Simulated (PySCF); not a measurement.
Ligands exchanged one at a time, B Cl-CH3. Isolated molecules, 0 K electronic values unless said otherwise. Strings in code marks are SMILES.

Method: B3LYP-D3(BJ)/def2-TZVP // PBE0-D4/def2-TZVP (PySCF). B3LYP has the VWN-RPA correlation part, as in Gaussian. Delta-SCF ions had no search for a lower state. Excitations are Tamm–Dancoff values on a coarser integration grid. The basis has no diffuse functions, so Rydberg states are missing or too high.

| species | LUMO (eV) | HOMO–LUMO gap (eV) | vertical ionisation energy (Delta-SCF) (eV) | T1 excitation (TDA) (eV) |
|---|---|---|---|---|
| 0 of 3 Cl replaced by CH3 (`ClB(Cl)Cl`) | -1.85 | 6.94 | 11.19 | 5.43 |
| 1 of 3 Cl replaced by CH3 (`CB(Cl)Cl`) | -1.40 | ___ | ___ | 5.72 |
| 2 of 3 Cl replaced by CH3 (`B(C)(C)Cl`) | -0.88 | 7.17 | 10.50 | ___ |
| 3 of 3 Cl replaced by CH3 (`CB(C)C`) | -0.34 | 7.96 | ___ | 5.96 |

Question: Complete the blanks.

Answer: 
- 1 of 3 Cl replaced by CH3 (`CB(Cl)Cl`), HOMO–LUMO gap (eV): 7.25
- 1 of 3 Cl replaced by CH3 (`CB(Cl)Cl`), vertical ionisation energy (Delta-SCF) (eV): 11.18
- 2 of 3 Cl replaced by CH3 (`B(C)(C)Cl`), T1 excitation (TDA) (eV): 5.45
- 3 of 3 Cl replaced by CH3 (`CB(C)C`), vertical ionisation energy (Delta-SCF) (eV): 10.63
